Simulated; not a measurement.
**Which isomer of HNOSi− gives these data?**

These gas-phase data were calculated for one isomer of HNOSi− at PBE0-D3(BJ)/def2-SVPD (harmonic, unscaled wavenumbers; equilibrium rotational constants with average atomic masses):

| Property | Result |
| --- | --- |
| rotational constants | 61.87, 7.414, 6.621 GHz |
| all wavenumbers above 1500 cm⁻¹ | 2074 |

Candidates:

(1) the doublet with the links of `[N-]=[Si]O`
(2) the doublet with the links of `[H]/N=[Si]\[O-]`
(3) the doublet with the links of `[N]=[SiH][O-]`

Q: Assign the data to one candidate and say why.

A: Candidate (3). No mode falls between 3300 and 4000 cm⁻¹, where the O–H stretch of (1) would stand. No mode falls between 3250 and 3800 cm⁻¹, where the N–H stretch of (2) would stand.

The same quantities for all candidates:

```
     rotational constants (GHz)  wavenumbers above 1500 cm⁻¹  E above the lowest, PBE0-D3(BJ)/def2-SVPD (kcal/mol)
(1)         31.43, 8.459, 6.665                         3848                                                  25.4
(2)         83.93, 7.054, 6.508                         3496                                                   0.0
(3)         61.87, 7.414, 6.621                         2075                                                  23.7
```

Each candidate is one conformer. Open shells are spin-unrestricted. Programs: an electronic-structure code.

Time and hardware: 6 timed runs behind this (inputs of 4 atoms) took 32 to 69 s of wall time each (median 48 s), on one thread of Intel Xeon at 2.5 GHz (Skylake/Cascade Lake). Launch command: `dft run input.yaml --threads 1 --pin off --max-ram 2610MiB --events-out events.jsonl --progress --plain --runs-dir runs`. The hosts were shared with other jobs. The program was a development build.
